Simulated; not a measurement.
**BFH5N: reaction (ligand exchange)**

How high is the barrier for the reaction (ligand exchange)? Relax the two ends, then run a nudged elastic band between them. Meant to form: B1–F7, H8–H2; to break: B1–H2, H8–F7. The start is a guess near the saddle point, from which both ends are pulled out.

Method: RKS B3LYP/def2-SVP.

### Step 1. The structure to begin with

Bond lengths: B1–H3 1.190 Å, B1–N4 1.550 Å, N4–H5 1.060 Å, N4–H6 1.060 Å, B1–F7 1.620 Å. Angles: H3–B1–N4 120.0°, H3–B1–F7 105.4°, N4–B1–F7 92.8°, B1–N4–H5 120.0°, B1–N4–H6 120.0°, H5–N4–H6 120.0°.

As a file:

```xyz
8

B     0.0000    0.0000    0.0000
H     0.0000    0.0000    1.5400
H     1.0305    0.0000   -0.5950
N    -1.3423    0.0000   -0.7750
H    -2.0112   -0.8164   -0.6764
H    -1.5914    0.8164   -1.4036
F    -0.2026    1.5239    0.5108
H    -0.1143    0.8600    1.4996
```

### Step 2. A restrained relaxation towards end A

Springs on the bonds that form and break draw the guess towards this end; the thresholds are loose.

input.yaml reads:

```yaml
crystal:
  periodic: [false, false, false]
  atoms:
    - { symbol: B, position_ang: [0.0, 0.0, 0.0] }
    - { symbol: H, position_ang: [0.0, 0.0, 1.54] }
    - { symbol: H, position_ang: [1.0305, 0.0, -0.595] }
    - { symbol: "N", position_ang: [-1.3423, 0.0, -0.775] }
    - { symbol: H, position_ang: [-2.0112, -0.8164, -0.6764] }
    - { symbol: H, position_ang: [-1.5914, 0.8164, -1.4036] }
    - { symbol: F, position_ang: [-0.2026, 1.5239, 0.5108] }
    - { symbol: H, position_ang: [-0.1143, 0.86, 1.4996] }
basis:
  gaussian: { orbitals: def2-SVP }
hamiltonian:
  xc: b3lyp
relax:
  f_tol: 0.15
  max_steps: 25
  restrain:
    - { distance: [0, 6], at: 2.52, k: 30.0 }
    - { distance: [7, 1], at: 1.86, k: 30.0 }
    - { distance: [0, 1], at: 1.19, k: 30.0 }
    - { distance: [7, 6], at: 0.92, k: 30.0 }
```

Started as:

```
$ dft run input.yaml --threads 1 --pin off --max-ram 2048MiB --backend cpu --events-out ev --progress --plain --runs-dir out
```

Log:

```text
Warning: RAYON_NUM_THREADS=1 ignored (pool sized by the plan → 1); use --threads N
The last accepted step is kept in <dir> (removed where the run ends without a failure and the disk answers)
Engine: dft, aarch64-unknown-linux-gnu
Functional definition: B3LYP
  parameter a0 = 0.2
  parameter ax = 0.72
  parameter ac = 0.81
  exchange = (1 - a0 - ax)*slater_x + ax*b88_x + a0*exact_x
  correlation = (1 - ac)*vwn_rpa_c + ac*lyp_c
745 factors; integrals over basis functions are off by at most 5.0e-4 eV
mean field evaluation 1: about -4952.5930 eV, gradient 5.6e1 eV
mean field evaluation 2: about -4918.4237 eV, gradient 1.1e2 eV
mean field evaluation 4: about -4958.4455 eV, gradient 8.3e0 eV
mean field evaluation 8: about -4958.5674 eV, gradient 1.4e-1 eV
mean field -4958.56747818 eV, -182.2239937855 hartree, gradient 4.5e-5 eV, S^2 0.000000; 0 other end points of the search recorded, 0 dependent functions left out
the calculation of the forces begins
reference -4958.56769467 eV, -182.2240017413 hartree; 13, 13 occupied and 54, 54 virtual orbitals, 745 factors
relax step   1: F+E_penalty+E_count = -4958.56747818 eV  Δ(F+E_penalty+E_count) = +0.000e0 eV  max|allowed force component| = 3.928e0 eV/Å  E_restraint = 29.86326342 eV  max|allowed force component, restraints' pulls added| = 3.460e1 eV/Å  Δτ_max = 0.0000 Å  (24 SCF iters, accepted)
  distance B 0 - F 6 = 1.6199 Å
  distance H 7 - H 1 = 0.8685 Å
  distance B 0 - H 1 = 1.5400 Å
  distance H 7 - F 6 = 1.1943 Å
these checks for a lower state are left out or cut short: starts, cluster_reference, orbital_swaps, neighbouring_geometries, increment
746 factors; integrals over basis functions are off by at most 1.2e-3 eV
mean field evaluation 16: about -4958.3894 eV, gradient 1.4e1 eV
mean field -4959.38805030 eV, -182.2541492544 hartree, gradient 3.6e-5 eV, S^2 0.000000; 0 other end points of the search recorded, 0 dependent functions left out
the calculation of the forces begins
reference -4959.38826781 eV, -182.2541572479 hartree; 13, 13 occupied and 54, 54 virtual orbitals, 746 factors
relax step   2: F+E_penalty+E_count = -4959.38805030 eV  Δ(F+E_penalty+E_count) = -8.206e-1 eV  max|allowed force component| = 2.689e0 eV/Å  E_restraint = 14.50007391 eV  max|allowed force component, restraints' pulls added| = 2.374e1 eV/Å  Δτ_max = 0.1949 Å  (29 SCF iters, accepted)
  distance B 0 - F 6 = 1.8502 Å
  distance H 7 - H 1 = 1.2145 Å
  distance B 0 - H 1 = 1.4538 Å
  distance H 7 - F 6 = 1.0983 Å
these checks for a lower state are left out or cut short: starts, cluster_reference, orbital_swaps, neighbouring_geometries, increment
746 factors; integrals over basis functions are off by at most 1.7e-3 eV
mean field -4960.14846110 eV, -182.2820938362 hartree, gradient 3.7e-5 eV, S^2 0.000000; 0 other end points of the search recorded, 0 dependent functions left out
the calculation of the forces begins
reference -4960.14867695 eV, -182.2821017683 hartree; 13, 13 occupied and 54, 54 virtual orbitals, 746 factors
relax step   3: F+E_penalty+E_count = -4960.14846110 eV  Δ(F+E_penalty+E_count) = -7.604e-1 eV  max|allowed force component| = 2.391e0 eV/Å  E_restraint = 3.85274589 eV  max|allowed force component, restraints' pulls added| = 1.084e1 eV/Å  Δτ_max = 0.1948 Å  (28 SCF iters, accepted)
  distance B 0 - F 6 = 2.1424 Å
  distance H 7 - H 1 = 1.5533 Å
  distance B 0 - H 1 = 1.3291 Å
  distance H 7 - F 6 = 0.9493 Å
these checks for a lower state are left out or cut short: starts, cluster_reference, orbital_swaps, neighbouring_geometries, increment
745 factors; integrals over basis functions are off by at most 9.8e-4 eV
mean field evaluation 32: about -4960.6751 eV, gradient 1.2e-3 eV
mean field -4960.67510237 eV, -182.3014475458 hartree, gradient 1.3e-5 eV, S^2 0.000000; 0 other end points of the search recorded, 0 dependent functions left out
the calculation of the forces begins
reference -4960.67531273 eV, -182.3014552762 hartree; 13, 13 occupied and 54, 54 virtual orbitals, 745 factors
relax step   4: F+E_penalty+E_count = -4960.67510237 eV  Δ(F+E_penalty+E_count) = -5.266e-1 eV  max|allowed force component| = 2.368e0 eV/Å  E_restraint = 0.22826893 eV  max|allowed force component, restraints' pulls added| = 5.124e0 eV/Å  Δτ_max = 0.1945 Å  (27 SCF iters, accepted)
  distance B 0 - F 6 = 2.4081 Å
  distance H 7 - H 1 = 1.8176 Å
  distance B 0 - H 1 = 1.2150 Å
  distance H 7 - F 6 = 0.9032 Å
these checks for a lower state are left out or cut short: starts, cluster_reference, orbital_swaps, neighbouring_geometries, increment
745 factors; integrals over basis functions are off by at most 8.9e-4 eV
mean field -4961.29039727 eV, -182.3240592164 hartree, gradient 3.6e-5 eV, S^2 0.000000; 0 other end points of the search recorded, 0 dependent functions left out
the calculation of the forces begins
reference -4961.29060625 eV, -182.3240668962 hartree; 13, 13 occupied and 54, 54 virtual orbitals, 745 factors
relax step   5: F+E_penalty+E_count = -4961.29039727 eV  Δ(F+E_penalty+E_count) = -6.153e-1 eV  max|allowed force component| = 1.603e0 eV/Å  E_restraint = 0.02098525 eV  max|allowed force component, restraints' pulls added| = 9.973e-1 eV/Å  Δτ_max = 0.1945 Å  (29 SCF iters, accepted)
  distance B 0 - F 6 = 2.5176 Å
  distance H 7 - H 1 = 1.8801 Å
  distance B 0 - H 1 = 1.2151 Å
  distance H 7 - F 6 = 0.9390 Å
these checks for a lower state are left out or cut short: starts, cluster_reference, orbital_swaps, neighbouring_geometries, increment
745 factors; integrals over basis functions are off by at most 8.3e-4 eV
mean field -4961.56104987 eV, -182.3340055159 hartree, gradient 8.3e-6 eV, S^2 0.000000; 0 other end points of the search recorded, 0 dependent functions left out
the calculation of the forces begins
reference -4961.56125792 eV, -182.3340131617 hartree; 13, 13 occupied and 54, 54 virtual orbitals, 745 factors
relax step   6: F+E_penalty+E_count = -4961.56104987 eV  Δ(F+E_penalty+E_count) = -2.707e-1 eV  max|allowed force component| = 1.319e0 eV/Å  E_restraint = 0.02030636 eV  max|allowed force component, restraints' pulls added| = 7.270e-1 eV/Å  Δτ_max = 0.2000 Å  (26 SCF iters, accepted)
  distance B 0 - F 6 = 2.5189 Å
  distance H 7 - H 1 = 1.8827 Å
  distance B 0 - H 1 = 1.2133 Å
  distance H 7 - F 6 = 0.9372 Å
these checks for a lower state are left out or cut short: starts, cluster_reference, orbital_swaps, neighbouring_geometries, increment
745 factors; integrals over basis functions are off by at most 7.3e-4 eV
mean field -4961.75122600 eV, -182.3409943598 hartree, gradient 1.9e-5 eV, S^2 0.000000; 0 other end points of the search recorded, 0 dependent functions left out
the calculation of the forces begins
reference -4961.75143264 eV, -182.3410019535 hartree; 13, 13 occupied and 54, 54 virtual orbitals, 745 factors
relax step   7: F+E_penalty+E_count = -4961.75122600 eV  Δ(F+E_penalty+E_count) = -1.902e-1 eV  max|allowed force component| = 9.330e-1 eV/Å  E_restraint = 0.01175012 eV  max|allowed force component, restraints' pulls added| = 1.011e0 eV/Å  Δτ_max = 0.1950 Å  (26 SCF iters, accepted)
  distance B 0 - F 6 = 2.5311 Å
  distance H 7 - H 1 = 1.8703 Å
  distance B 0 - H 1 = 1.2042 Å
  distance H 7 - F 6 = 0.9388 Å
these checks for a lower state are left out or cut short: starts, cluster_reference, orbital_swaps, neighbouring_geometries, increment
745 factors; integrals over basis functions are off by at most 7.8e-4 eV
mean field -4961.81736915 eV, -182.3434250756 hartree, gradient 1.2e-5 eV, S^2 0.000000; 0 other end points of the search recorded, 0 dependent functions left out
the calculation of the forces begins
reference -4961.81757478 eV, -182.3434326323 hartree; 13, 13 occupied and 54, 54 virtual orbitals, 745 factors
relax step   8: F+E_penalty+E_count = -4961.81736915 eV  Δ(F+E_penalty+E_count) = -6.614e-2 eV  max|allowed force component| = 4.465e-1 eV/Å  E_restraint = 0.00436626 eV  max|allowed force component, restraints' pulls added| = 1.469e-1 eV/Å  Δτ_max = 0.2000 Å  (26 SCF iters, accepted)
  distance B 0 - F 6 = 2.5287 Å
  distance H 7 - H 1 = 1.8562 Å
  distance B 0 - H 1 = 1.2030 Å
  distance H 7 - F 6 = 0.9256 Å
745 factors; integrals over basis functions are off by at most 7.8e-4 eV
mean field evaluation 64: about -4955.8315 eV, gradient 5.5e1 eV
mean field -4961.81736915 eV, -182.3434250756 hartree, gradient 1.2e-5 eV, S^2 0.000000; 1 other end points of the search recorded, 0 dependent functions left out
the calculation of the forces begins
reference -4961.81757478 eV, -182.3434326323 hartree; 13, 13 occupied and 54, 54 virtual orbitals, 745 factors
Total energy: -4961.81757478 eV, -182.3434326323 hartree
Atom 0 at    -0.066908    -0.131270    -0.099340 Å, force     0.043641    -0.075001    -0.350341 eV/Å
Atom 1 at    -0.075262    -0.519050     1.039453 Å, force     0.022622     0.017515     0.363624 eV/Å
Atom 2 at     0.963249     0.173428    -0.640410 Å, force    -0.025861    -0.045410    -0.050277 eV/Å
Atom 3 at    -1.271122    -0.152828    -0.784367 Å, force    -0.020674    -0.128172    -0.050480 eV/Å
Atom 4 at    -2.145794    -0.428799    -0.355971 Å, force    -0.048585    -0.005381     0.006439 eV/Å
Atom 5 at    -1.365506     0.106799    -1.757292 Å, force     0.005475     0.068860    -0.089064 eV/Å
Atom 6 at    -0.113288     2.076389     1.132881 Å, force     0.001769     0.446485     0.057809 eV/Å
Atom 7 at    -0.156669     1.259231     1.565446 Å, force     0.021613    -0.278895     0.112289 eV/Å
Dipole moment:    -0.411483    -0.282241    -0.080559 e Å
```

It took 27 s on 1 thread of Arm Neoverse N1, shared host; peak memory 0.13 GiB.

Step by step:

```tsv
step	energy from step 1 (eV)	largest force component (eV/Å)
1	0.0000	3.9284
2	-0.8206	2.6889
3	-1.5810	2.3907
4	-2.1076	2.3678
5	-2.7229	1.6026
6	-2.9936	1.3191
7	-3.1837	0.9330
8	-3.2499	0.4465
```

Step 1 is the start. Energies and forces in the table leave out the springs, which the log lists apart; the run stops on the force with the springs' pull added.

After: Bond lengths: B1–H2 1.203 Å, B1–H3 1.203 Å, B1–N4 1.386 Å, N4–H5 1.012 Å, N4–H6 1.011 Å, F7–H8 0.926 Å. Angles: H2–B1–H3 120.9°, H2–B1–N4 117.2°, H3–B1–N4 121.7°, B1–N4–H5 123.1°, B1–N4–H6 123.6°, H5–N4–H6 113.4°.

Pairs that crossed the distance rule for bonds on the way: came closer B1–H2, F7–H8; moved apart B1–F7, H2–H8.

### Step 3. Relaxing end A

It starts where the restrained run ended.

input.yaml reads:

```yaml
crystal:
  periodic: [false, false, false]
  atoms:
    - { symbol: B, position_ang: [-0.066908, -0.13127, -0.09934] }
    - { symbol: H, position_ang: [-0.075262, -0.51905, 1.039453] }
    - { symbol: H, position_ang: [0.963249, 0.173428, -0.64041] }
    - { symbol: "N", position_ang: [-1.271122, -0.152828, -0.784367] }
    - { symbol: H, position_ang: [-2.145794, -0.428799, -0.355971] }
    - { symbol: H, position_ang: [-1.365506, 0.106799, -1.757292] }
    - { symbol: F, position_ang: [-0.113288, 2.076389, 1.132881] }
    - { symbol: H, position_ang: [-0.156669, 1.259231, 1.565446] }
basis:
  gaussian: { orbitals: def2-SVP }
hamiltonian:
  xc: b3lyp
relax:
  f_tol: 0.03
  max_steps: 50
output:
  orbitals: {}
```

Started as:

```
$ dft run input.yaml --threads 1 --pin off --max-ram 2048MiB --backend cpu --events-out ev --progress --plain --runs-dir out
```

Log:

```text
Warning: RAYON_NUM_THREADS=1 ignored (pool sized by the plan → 1); use --threads N
[... 8 set-up lines as earlier in the session ...]
735 factors; integrals over basis functions are off by at most 3.9e-4 eV
mean field evaluation 1: about -4955.8287 eV, gradient 5.5e1 eV
mean field evaluation 2: about -4948.9758 eV, gradient 7.9e1 eV
mean field evaluation 4: about -4961.8011 eV, gradient 2.9e0 eV
mean field evaluation 8: about -4961.8174 eV, gradient 8.5e-3 eV
mean field -4961.81737065 eV, -182.3434251309 hartree, gradient 4.5e-5 eV, S^2 0.000000; 0 other end points of the search recorded, 0 dependent functions left out
the calculation of the forces begins
reference -4961.81757873 eV, -182.3434327777 hartree; 13, 13 occupied and 54, 54 virtual orbitals, 735 factors
relax step   1: F+E_penalty+E_count = -4961.81737065 eV  Δ(F+E_penalty+E_count) = +0.000e0 eV  max|allowed force component| = 4.465e-1 eV/Å  Δτ_max = 0.0000 Å  (22 SCF iters, accepted)
these checks for a lower state are left out or cut short: starts, cluster_reference, orbital_swaps, neighbouring_geometries, increment
735 factors; integrals over basis functions are off by at most 4.9e-4 eV
mean field evaluation 16: about -4961.8567 eV, gradient 3.1e-1 eV
mean field -4961.85708403 eV, -182.3448845707 hartree, gradient 1.9e-5 eV, S^2 0.000000; 0 other end points of the search recorded, 0 dependent functions left out
the calculation of the forces begins
reference -4961.85729021 eV, -182.3448921476 hartree; 13, 13 occupied and 54, 54 virtual orbitals, 735 factors
relax step   2: F+E_penalty+E_count = -4961.85708403 eV  Δ(F+E_penalty+E_count) = -3.971e-2 eV  max|allowed force component| = 1.074e0 eV/Å  Δτ_max = 0.1928 Å  (26 SCF iters, accepted)
these checks for a lower state are left out or cut short: starts, cluster_reference, orbital_swaps, neighbouring_geometries, increment
735 factors; integrals over basis functions are off by at most 1.0e-3 eV
mean field -4961.85531816 eV, -182.3448196759 hartree, gradient 1.0e-5 eV, S^2 0.000000; 0 other end points of the search recorded, 0 dependent functions left out
the calculation of the forces begins
reference -4961.85552248 eV, -182.3448271845 hartree; 13, 13 occupied and 54, 54 virtual orbitals, 735 factors
relax step   3: F+E_penalty+E_count = -4961.85531816 eV  Δ(F+E_penalty+E_count) = +1.766e-3 eV  max|allowed force component| = 1.513e0 eV/Å  Δτ_max = 0.1922 Å  (27 SCF iters, rejected (line search))
these checks for a lower state are left out or cut short: starts, cluster_reference, orbital_swaps, neighbouring_geometries, increment
735 factors; integrals over basis functions are off by at most 6.0e-4 eV
mean field evaluation 32: about -4961.8777 eV, gradient 1.1e-4 eV
mean field -4961.87774307 eV, -182.3456437765 hartree, gradient 8.2e-6 eV, S^2 0.000000; 0 other end points of the search recorded, 0 dependent functions left out
the calculation of the forces begins
reference -4961.87794813 eV, -182.3456513121 hartree; 13, 13 occupied and 54, 54 virtual orbitals, 735 factors
relax step   4: F+E_penalty+E_count = -4961.87774307 eV  Δ(F+E_penalty+E_count) = -2.066e-2 eV  max|allowed force component| = 2.653e-1 eV/Å  Δτ_max = 0.0961 Å  (26 SCF iters, accepted)
these checks for a lower state are left out or cut short: starts, cluster_reference, orbital_swaps, neighbouring_geometries, increment
735 factors; integrals over basis functions are off by at most 6.6e-4 eV
mean field -4961.88452028 eV, -182.3458928340 hartree, gradient 1.4e-5 eV, S^2 0.000000; 0 other end points of the search recorded, 0 dependent functions left out
the calculation of the forces begins
reference -4961.88472438 eV, -182.3459003346 hartree; 13, 13 occupied and 54, 54 virtual orbitals, 735 factors
relax step   5: F+E_penalty+E_count = -4961.88452028 eV  Δ(F+E_penalty+E_count) = -6.777e-3 eV  max|allowed force component| = 1.564e-1 eV/Å  Δτ_max = 0.0997 Å  (27 SCF iters, accepted)
these checks for a lower state are left out or cut short: starts, cluster_reference, orbital_swaps, neighbouring_geometries, increment
735 factors; integrals over basis functions are off by at most 8.7e-4 eV
mean field -4961.88503324 eV, -182.3459116853 hartree, gradient 4.4e-5 eV, S^2 0.000000; 0 other end points of the search recorded, 0 dependent functions left out
the calculation of the forces begins
reference -4961.88523783 eV, -182.3459192036 hartree; 13, 13 occupied and 54, 54 virtual orbitals, 735 factors
relax step   6: F+E_penalty+E_count = -4961.88503324 eV  Δ(F+E_penalty+E_count) = -5.130e-4 eV  max|allowed force component| = 3.099e-1 eV/Å  Δτ_max = 0.0704 Å  (23 SCF iters, accepted)
these checks for a lower state are left out or cut short: starts, cluster_reference, orbital_swaps, neighbouring_geometries, increment
735 factors; integrals over basis functions are off by at most 8.3e-4 eV
mean field -4961.88743677 eV, -182.3460000132 hartree, gradient 4.0e-5 eV, S^2 0.000000; 0 other end points of the search recorded, 0 dependent functions left out
the calculation of the forces begins
reference -4961.88764092 eV, -182.3460075155 hartree; 13, 13 occupied and 54, 54 virtual orbitals, 735 factors
relax step   7: F+E_penalty+E_count = -4961.88743677 eV  Δ(F+E_penalty+E_count) = -2.404e-3 eV  max|allowed force component| = 6.163e-2 eV/Å  Δτ_max = 0.0381 Å  (22 SCF iters, accepted)
these checks for a lower state are left out or cut short: starts, cluster_reference, orbital_swaps, neighbouring_geometries, increment
735 factors; integrals over basis functions are off by at most 8.2e-4 eV
mean field -4961.88759322 eV, -182.3460057626 hartree, gradient 3.8e-5 eV, S^2 0.000000; 0 other end points of the search recorded, 0 dependent functions left out
the calculation of the forces begins
reference -4961.88779737 eV, -182.3460132650 hartree; 13, 13 occupied and 54, 54 virtual orbitals, 735 factors
relax step   8: F+E_penalty+E_count = -4961.88759322 eV  Δ(F+E_penalty+E_count) = -1.564e-4 eV  max|allowed force component| = 8.306e-2 eV/Å  Δτ_max = 0.0161 Å  (24 SCF iters, accepted)
these checks for a lower state are left out or cut short: starts, cluster_reference, orbital_swaps, neighbouring_geometries, increment
735 factors; integrals over basis functions are off by at most 8.2e-4 eV
mean field -4961.88781296 eV, -182.3460138379 hartree, gradient 2.0e-5 eV, S^2 0.000000; 0 other end points of the search recorded, 0 dependent functions left out
the calculation of the forces begins
reference -4961.88801713 eV, -182.3460213410 hartree; 13, 13 occupied and 54, 54 virtual orbitals, 735 factors
relax step   9: F+E_penalty+E_count = -4961.88781296 eV  Δ(F+E_penalty+E_count) = -2.197e-4 eV  max|allowed force component| = 9.584e-3 eV/Å  Δτ_max = 0.0061 Å  (22 SCF iters, accepted)
735 factors; integrals over basis functions are off by at most 8.2e-4 eV
mean field evaluation 64: about -4961.8878 eV, gradient 2.0e-5 eV
mean field -4961.88781296 eV, -182.3460138379 hartree, gradient 2.0e-5 eV, S^2 0.000000; 1 other end points of the search recorded, 0 dependent functions left out
the calculation of the forces begins
reference -4961.88801713 eV, -182.3460213410 hartree; 13, 13 occupied and 54, 54 virtual orbitals, 735 factors
Total energy: -4961.88801713 eV, -182.3460213410 hartree
Atom 0 at    -0.087518    -0.131396    -0.159756 Å, force     0.009584    -0.004597    -0.006138 eV/Å
Atom 1 at    -0.099244    -0.323992     1.041304 Å, force    -0.001598    -0.001030     0.008287 eV/Å
Atom 2 at     0.945529     0.084728    -0.737271 Å, force    -0.004755     0.002214     0.000392 eV/Å
Atom 3 at    -1.285751    -0.220407    -0.847208 Å, force    -0.003423     0.002832     0.003529 eV/Å
Atom 4 at    -2.177809    -0.395219    -0.398438 Å, force    -0.000660    -0.001562    -0.000838 eV/Å
Atom 5 at    -1.358206    -0.081828    -1.848938 Å, force    -0.000088     0.000444    -0.005646 eV/Å
Atom 6 at    -0.113905     2.190643     1.500044 Å, force     0.000813    -0.002591    -0.000536 eV/Å
Atom 7 at    -0.054396     1.261371     1.550664 Å, force     0.000127     0.004290     0.000950 eV/Å
Dipole moment:    -0.393600    -0.428854    -0.290270 e Å
```

Wall time 29 s (1 thread of Arm Neoverse N1, shared host); peak memory 0.13 GiB.

Relaxation path:

```tsv
step	energy from step 1 (eV)	largest force component (eV/Å)
1	0.0000	0.4465
2	-0.0397	1.0743
3x	-0.0379	1.5126
4	-0.0604	0.2653
5	-0.0671	0.1564
6	-0.0677	0.3099
7	-0.0701	0.0616
8	-0.0702	0.0831
9	-0.0704	0.0096
```

Step 1 is the start. 1 step was tried and not accepted (3; marked x where the table lists them).

After: Bond lengths: B1–H2 1.216 Å, B1–H3 1.203 Å, B1–N4 1.384 Å, N4–H5 1.014 Å, N4–H6 1.014 Å, F7–H8 0.933 Å. Angles: H2–B1–H3 120.7°, H2–B1–N4 118.2°, H3–B1–N4 121.1°, B1–N4–H5 123.6°, B1–N4–H6 122.9°, H5–N4–H6 113.5°.

[end of part 1 of 3]
